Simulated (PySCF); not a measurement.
Isomers of C3H6O2. Computed with PBE0-D3(BJ)/def2-SVP geometry optimisation, gas phase in PySCF. Energies are electronic, without zero-point or thermal terms, for one conformer each. No frequencies were run at this level. Point groups hold within 0.08 Å.

Question: Order them by energy at this level, lowest first, and give relative energies in kcal/mol.
A. `[OH:1][CH:2]1[CH2:3][O:4][CH2:5]1` with H–O1–C2–C3 50°, O1–C2–C3–O4 -131°, C2–C3–O4–C5 10°, C3–O4–C5–C2 -10°, O1–C2–C5–O4 131°
B. `[CH3:1][CH2:2][C:3](=[O:4])[OH:5]` with C1–C2–C3–O4 1°, C2–C3–O5–H 180° (propanoic acid)
C. `[CH3:1][O:2][CH2:3][CH:4]=[O:5]` with C1–O2–C3–C4 -76°, O2–C3–C4–O5 162°
D. `[OH:1][CH2:2][C@H:3]1[CH2:4][O:5]1` with H–O1–C2–C3 56°, O1–C2–C3–C4 -137°

Answer: B (0.0), C (43.3), A (50.7), D (52.1).

As drawn, the lowest has a C=O bond and a C(=O)–O unit, which the highest lacks; the highest has a three-membered ring, which the lowest lacks. Neighbours under 2.5 kcal/mol apart (OC1COC1 and OC[C@H]1CO1) can change places with a better method, another conformer or zero-point energy.

```tsv
SMILES	E (Eh)	E rel (kcal/mol)	dipole (D)	point group	A, B, C (MHz)
CCC(=O)O	-267.91074	0.0	1.52	Cs	10263, 3846, 2898
COCC=O	-267.84178	43.3	1.93	C1	14312, 2833, 2604
OC1COC1	-267.83001	50.7	0.78	Cs	11010, 4531, 3652
OC[C@H]1CO1	-267.82765	52.1	1.94	C1	13991, 3500, 3134
```

How do the relative energies change in single points at PBE0/pcSseg-1 (no added dispersion term) on the same geometries?

```csv
SMILES,PBE0-D3(BJ)/def2-SVP (kcal/mol),PBE0/pcSseg-1 (kcal/mol),shift
CCC(=O)O,0.0,0.0,0.0
COCC=O,43.3,42.2,-1.1
OC1COC1,50.7,50.9,+0.2
OC[C@H]1CO1,52.1,51.3,-0.8
```

Each column counts from its own lowest isomer. The order is unchanged; the largest shift is 1.1 kcal/mol.

Wall times with 11 atoms in the input: PBE0/pcSseg-1 NMR shielding (4 runs), 6.8 to 12 s each; PBE0-D3(BJ)/def2-SVP geometry optimisation (4 runs), 24 to 47 s each. They ran on one thread (processor not recorded). The times give a sense of scale, and aren't a controlled comparison.
